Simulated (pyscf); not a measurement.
One four-centre exchange on the singlet surface with elements of a group swapped. ωB97M-D3(BJ)/def2-TZVP, kJ/mol, from the separated reactants. PySCF, gas phase, ωB97X-D3(BJ)/def2-SVP geometries.

```
step                                                                         barrier  reaction energy  imaginary mode (i cm⁻¹)
---------------------------------------------------------------------------  -------  ---------------  -----------------------
`[SH][Si]([Cl])([Cl])[Cl]` + `[ClH]` → `[SH2]` + `[Cl][Si]([Cl])([Cl])[Cl]`    135.6            -34.9                      741
`[SH][Sn]([Cl])([Cl])[Cl]` + `[FH]` → `[SH2]` + `[F][Sn]([Cl])([Cl])[Cl]`          ?                ?                      686
```

**Question.** Fill in the missing entries.

**Answer.** 
- `[SH][Sn]([Cl])([Cl])[Cl]` + `[FH]` → `[SH2]` + `[F][Sn]([Cl])([Cl])[Cl]`, barrier: 61.9
- `[SH][Sn]([Cl])([Cl])[Cl]` + `[FH]` → `[SH2]` + `[F][Sn]([Cl])([Cl])[Cl]`, reaction energy: +12.0

Row 2: On the product side the descent ends in an adduct with a S–Sn contact. The separated reactant `[SH][Sn]([Cl])([Cl])[Cl]` keeps one small imaginary mode (20i cm⁻¹), so it is not a strict minimum. Each row is the saddle that its search found. Elements past Kr carry the def2 core potentials, without spin-orbit coupling.
